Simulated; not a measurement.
Reaction: C2H8Si (dimethylsilane, SMILES C[SiH2]C) → CH5Si (SMILES C[SiH2], doublet) + CH3 (SMILES [CH3], doublet) (the C-Si bond breaks)
Each species at its own B3LYP-D3(BJ)/def2-TZVP minimum.

Property: bond dissociation energy (enthalpy at 298 K, B3LYP-D3(BJ) rigid-rotor harmonic-oscillator terms), in kJ/mol. UHF or UKS for unpaired electrons; spin-orbit terms are left out. CBS(X,Y): correlation extrapolated as X^-3, Hartree-Fock from the larger set (Q,5: extrapolated as (X+1)exp(-9√X)). A bracket is a step between two methods taken in the basis named. The functionals are non-relativistic, so their misses hold any scalar relativity. '+ core + X2C': CCSD(T) terms for core correlation (cc-pwCVTZ, 1s frozen past Ne) and scalar relativity (cc-pVTZ-DK).

CCSD(T)/CBS(cc-pV(Q+d)Z,cc-pV(5+d)Z) + [CCSDT(Q) - CCSD(T)]/cc-pV(D+d)Z + core + X2C gives 378.6 kJ/mol.

Task: What does PBE/def2-TZVPD give here, and how do the other levels compare?

Result: PBE gives 358.2 kJ/mol, 20.4 kJ/mol below it. Differences of the others: r2SCAN/def2-TZVPD -33.5; B3LYP/def2-TZVPD -29.6; wB97M-V/def2-TZVPD 4.8; CCSD(T)/CBS(cc-pV(Q+d)Z,cc-pV(5+d)Z) + core + X2C 0.1 kJ/mol. Nearer than PBE: wB97M-V/def2-TZVPD, CCSD(T)/CBS(cc-pV(Q+d)Z,cc-pV(5+d)Z) + core + X2C.
